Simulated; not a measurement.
How the width of the whole s-p valence band of rock-salt LiBr moves with the method

No measured value is used here.

```json
[
 {"level (code)": "LDA", "value (eV)": "13.51"},
 {"level (code)": "BLYP", "value (eV)": "13.46"},
 {"level (code)": "PBE", "value (eV)": "13.44"},
 {"level (code)": "PBEsol", "value (eV)": "13.47"},
 {"level (code)": "RPBE", "value (eV)": "13.39"},
 {"level (code)": "B3LYP (VWN-RPA form)", "value (eV)": "14.42"},
 {"level (code)": "HSE06", "value (eV)": "14.58"},
 {"level (code)": "PBE0", "value (eV)": "14.63"},
 {"level (code)": "Hartree–Fock", "value (eV)": "17.99"}
]
```

Widths are read from band energies on the run's k points.  Values are at the measured cell. Cutoffs and k meshes differ between the levels. The program's density-functional and Hartree–Fock values are scalar-relativistic unless marked +SOC, with PAW data made under PBE.

The program is a quantum-chemistry and plane-wave code.
